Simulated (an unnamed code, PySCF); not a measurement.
System: methanedithione, CS₂, net charge 0, singlet state. 
Structure (B3LYP-D3(BJ)/def2-TZVP (unnamed code) minimum search):
```
C
S 1 1.5527
S 1 1.5527 2 180.00
```

Property: vertical ionisation energy (to the doublet state of charge +1; each state is the SCF solution reached for its spin; the UHF <S^2> is 1.03 for the doublet (pure: 0.75)), in eV. Cores are frozen in the correlated levels unless marked. Open shells are spin-unrestricted. No spin-orbit coupling. No relativistic terms. 

```
level                    program  vertical ionisation energy (eV)
-----------------------  -------  -------------------------------
SVWN5/def2-TZVPD         unnamed                            10.24
r2SCAN/def2-TZVPD        unnamed                            10.07
B3LYP/def2-TZVPD         unnamed                            10.05
PBE0/def2-TZVPD          unnamed                            10.05
BHLYP/def2-TZVPD         unnamed                             9.87
CAM-B3LYP/def2-TZVPD     unnamed                            10.04
wB97X-V/def2-TZVPD       unnamed                            10.04
CCSD/aug-cc-pV(T+d)Z     unnamed                             9.89
CCSD(T)/aug-cc-pV(T+d)Z  unnamed                            10.04
```

For comparison, minus the highest occupied orbital energy (PySCF): 7.29 eV at TPSSh/def2-TZVPD, 8.45 eV at MN15/def2-TZVPD, 6.90 eV at BP86/def2-TZVPD.
